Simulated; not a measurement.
# One shape, several levels: doublet NO3

We compute a comparison of 6 runs (U-r2SCAN0/STO-3G, U-revPBE/STO-3G, RPA@PBE/STO-3G, UCCSDT(Q)/STO-3G, UCCSDT/STO-3G, UCCSD/STO-3G) of doublet NO3. 

The results are computed with an electronic-structure code.

9 further runs of the same task are left out: 7 that didn't finish, 2 set aside as unsound or not needed.

## 1. The structure to begin with

The species is NO3 (4 atoms), meant as a doublet with charge 0. SMILES of the parent species: `O=[N+]([O-])[O-]`. Geometry: relaxed at GFN2-xTB. That shape belongs to the parent species and isn't relaxed for this state.

Bond lengths: O1–N2 1.235 Å, N2–O3 1.235 Å, N2–O4 1.235 Å. Angles: O1–N2–O3 120.0°, O1–N2–O4 120.0°, O3–N2–O4 120.0°.

## 2. A single-point energy at U-r2SCAN0/STO-3G (run 1)

input.yaml

```yaml
crystal:
  periodic: [false, false, false]
  atoms:
    - {symbol: O, position_ang: [0.295750, 0.520330, 1.080370]}
    - {symbol: "N", position_ang: [-0.005970, -0.003400, 0.003140]}
    - {symbol: O, position_ang: [0.467940, -1.101740, -0.303400]}
    - {symbol: O, position_ang: [-0.757710, 0.584820, -0.780120]}
basis:
  gaussian:
    orbitals: STO-3G
magnetization:
  spin_polarized: true
  initial_magnetization: 1
hamiltonian:
  xc: {name: r2SCAN0}
accuracy: high
```

Run with:

```sh
$ dft run input.yaml --threads 1 --pin off --max-ram 2610MiB --events-out events.jsonl --progress --plain --runs-dir runs
```

The program printed:

```text
Warning: RAYON_NUM_THREADS=1 ignored (pool sized by the plan → 1); use --threads N
Functional definition: r2SCAN0
  name "r2SCAN0"
  parameter a = 0.25
  parameter k0 = 0.174
  parameter k1 = 0.065
  parameter a1 = 4.9479
  exchange = (1 - a)*r2scan_x(k0 = k0, k1 = k1, a1 = a1) + a*exact_x
  correlation = r2scan_c
369 factors; integrals over basis functions are off by at most 3.0e-8 eV
mean field evaluation 1: about -7510.0866 eV, gradient 3.4e1 eV
mean field evaluation 2: about -7509.8920 eV, gradient 3.4e1 eV
mean field evaluation 4: about -7515.6609 eV, gradient 1.2e0 eV
mean field evaluation 8: about -7515.7018 eV, gradient 1.1e-1 eV
mean field evaluation 16: about -7515.7019 eV, gradient 2.0e-4 eV
mean field evaluation 32: about -7515.7019 eV, gradient 2.6e-6 eV
mean field -7515.70189047 eV, -276.1969501492 hartree, gradient 4.6e-8 eV, S^2 0.752655; 6 other end points of the search recorded, 0 dependent functions left out
reference -7515.70189061 eV, -276.1969501541 hartree; 16, 15 occupied and 4, 5 virtual orbitals, 369 factors
Total energy: -7515.70189061 eV, -276.1969501541 hartree
```

It took 9.9 s on 1 thread of Arm Neoverse V1, shared host; peak memory 0.21 GiB.

## 3. A single-point energy at U-revPBE/STO-3G (run 2)

run.yaml

```yaml
crystal:
  periodic: [false, false, false]
  atoms:
    - symbol: O
      position_ang: [0.295750, 0.520330, 1.080370]
    - symbol: "N"
      position_ang: [-0.005970, -0.003400, 0.003140]
    - symbol: O
      position_ang: [0.467940, -1.101740, -0.303400]
    - symbol: O
      position_ang: [-0.757710, 0.584820, -0.780120]
basis:
  gaussian:
    orbitals: STO-3G
magnetization:
  spin_polarized: true
  initial_magnetization: 1
hamiltonian:
  xc: {name: revPBE}
accuracy: high
```

Run with:

```sh
$ dft run run.yaml --threads 1 --pin off --max-ram 2610MiB --events-out events.jsonl --progress --plain --runs-dir runs
```

The program printed:

```text
Warning: RAYON_NUM_THREADS=1 ignored (pool sized by the plan → 1); use --threads N
Functional definition: revPBE
  name "revPBE"
  parameter kappa = 1.245
  parameter beta = 0.06672455060314922
  exchange = pbe_x(kappa = kappa, mu = beta*pi^2/3)
  correlation = pbe_c(beta = beta)
369 factors; integrals over basis functions are off by at most 3.0e-8 eV
mean field evaluation 1: about -7513.7900 eV, gradient 3.2e1 eV
mean field evaluation 2: about -7508.4552 eV, gradient 4.5e1 eV
mean field evaluation 4: about -7518.3480 eV, gradient 9.5e0 eV
mean field evaluation 8: about -7518.8330 eV, gradient 1.5e-1 eV
mean field evaluation 16: about -7518.8331 eV, gradient 4.5e-6 eV
mean field evaluation 32: about -7518.3995 eV, gradient 2.5e0 eV
mean field -7518.83312727 eV, -276.3120209789 hartree, gradient 2.7e-8 eV, S^2 0.750784; 4 other end points of the search recorded, 0 dependent functions left out
reference -7518.83312826 eV, -276.3120210153 hartree; 16, 15 occupied and 4, 5 virtual orbitals, 369 factors
Total energy: -7518.83312826 eV, -276.3120210153 hartree
```

Run time: 2.3 s. Hardware: 1 thread of Arm Neoverse V1, shared host; peak memory 0.12 GiB.

## 4. A single-point energy at RPA@PBE/STO-3G (run 3)

run.yaml

```yaml
crystal:
  periodic: [false, false, false]
  atoms:
    - {symbol: O, position_ang: [0.295750, 0.520330, 1.080370]}
    - {symbol: "N", position_ang: [-0.005970, -0.003400, 0.003140]}
    - {symbol: O, position_ang: [0.467940, -1.101740, -0.303400]}
    - {symbol: O, position_ang: [-0.757710, 0.584820, -0.780120]}
basis:
  gaussian:
    orbitals: STO-3G
magnetization:
  spin_polarized: true
  initial_magnetization: 1
hamiltonian:
  xc: {name: PBE}
correlation:
  method: rpa
  frozen_orbitals: {"N": 1, O: 1}
accuracy: high
```

Run with:

```sh
$ dft run run.yaml --threads 1 --pin off --max-ram 2610MiB --events-out events.jsonl --progress --plain --runs-dir runs
```

The program printed:

```text
Warning: RAYON_NUM_THREADS=1 ignored (pool sized by the plan → 1); use --threads N
Functional definition: PBE
  name "PBE"
  parameter kappa = 0.804
[... 3 set-up lines as earlier in the session ...]
369 factors; integrals over basis functions are off by at most 3.0e-8 eV
mean field evaluation 1: about -7507.6387 eV, gradient 3.2e1 eV
mean field evaluation 2: about -7507.5653 eV, gradient 3.2e1 eV
mean field evaluation 4: about -7512.6599 eV, gradient 1.4e0 eV
mean field evaluation 8: about -7512.6711 eV, gradient 2.8e-2 eV
mean field evaluation 16: about -7512.6665 eV, gradient 9.2e-7 eV
mean field evaluation 32: about -7511.6666 eV, gradient 1.3e1 eV
mean field evaluation 64: about -7504.9541 eV, gradient 2.1e1 eV
mean field -7512.66653853 eV, -276.0854030227 hartree, gradient 1.6e-8 eV, S^2 0.750762; 6 other end points of the search recorded, 0 dependent functions left out
4 core orbitals not correlated: weight in the atoms' cores, before any rotation towards them, 1.000 or more for the frozen orbitals, at most 0.000 for the correlated occupied ones
reference -7480.51803342 eV, -274.9039672510 hartree; 12, 11 occupied and 4, 5 virtual orbitals, 369 factors
Total energy: -7493.61342200 eV, -275.3852139048 hartree
```

It took 3.3 s on 1 thread of Arm Neoverse V1, shared host; peak memory 0.12 GiB.

Runs 4 to 5 aren't shown in full; the table further down has their settings and results.

## 5. A single-point energy at UCCSD/STO-3G (run 6)

in.yaml

```yaml
crystal:
  periodic: [false, false, false]
  atoms:
    - {symbol: O, position_ang: [0.295750, 0.520330, 1.080370]}
    - {symbol: "N", position_ang: [-0.005970, -0.003400, 0.003140]}
    - {symbol: O, position_ang: [0.467940, -1.101740, -0.303400]}
    - {symbol: O, position_ang: [-0.757710, 0.584820, -0.780120]}
basis:
  gaussian:
    orbitals: STO-3G
correlation:
  method: ccsd
  frozen_orbitals: {"N": 1, O: 1}
scf:
  omitted_lower_state_checks: [cluster_reference, increment]
accuracy: high
magnetization:
  spin_polarized: true
  initial_magnetization: 1
```

Run with:

```sh
$ dft run in.yaml --threads 1 --pin off --max-ram 2610MiB --events-out events.jsonl --progress --plain --runs-dir runs
```

The program printed:

```text
Warning: RAYON_NUM_THREADS=1 ignored (pool sized by the plan → 1); use --threads N
[... 16 lines left out ...]
4 core orbitals not correlated: weight in the atoms' cores, before any rotation towards them, 1.000 or more for the frozen orbitals, at most 0.000 for the correlated occupied ones
[... 66 lines left out ...]
Total energy: -7489.81942851 eV, -275.2457872159 hartree
Checks for a lower state left out: cluster_reference, increment
```

Wall time 1.2 s (1 thread of Arm Neoverse V1, shared host).

## 6. Overview of the runs

| run | level | frozen core orbitals | energy (Eh) | ⟨S²⟩ | wall time |
| --- | --- | --- | --- | --- | --- |
| 1 | U-r2SCAN0/STO-3G | – | -276.196950 | 0.753 | 9.9 s |
| 2 | U-revPBE/STO-3G | – | -276.312021 | 0.751 | 2.3 s |
| 3 | RPA@PBE/STO-3G | 4 | -275.385214 | 0.751 | 3.3 s |
| 4 | UCCSDT(Q)/STO-3G | 4 | -275.256417 | 1.553 | 9 s |
| 5 | UCCSDT/STO-3G | 4 | -275.255635 | 1.553 | 7.8 s |
| 6 | UCCSD/STO-3G | 4 | -275.245787 | 1.553 | 1.2 s |

## 7. Summary of results

| quantity | value |
| --- | --- |
| run 6: total energy | -275.24579 Eh |
| run 6: correlation energy (4 core orbitals frozen) | -150.9 mEh |
| run 6: ⟨S²⟩ of the reference determinant | 1.553 |
| run 6: T1 diagnostic | 0.051 |

**Reading.** Totals of different functionals can't be ranked against each other. In runs 1, 2, 3, 4, 5, 6 the basis is minimal, so the values are rough. Spin contamination of the reference: run 4 ⟨S²⟩ = 1.55, run 5 ⟨S²⟩ = 1.55, run 6 ⟨S²⟩ = 1.55. Where it is this large, the reference is a mixture of spin states, and values that rest on it are in doubt. All runs together took 34 s, the longest 9.9 s.
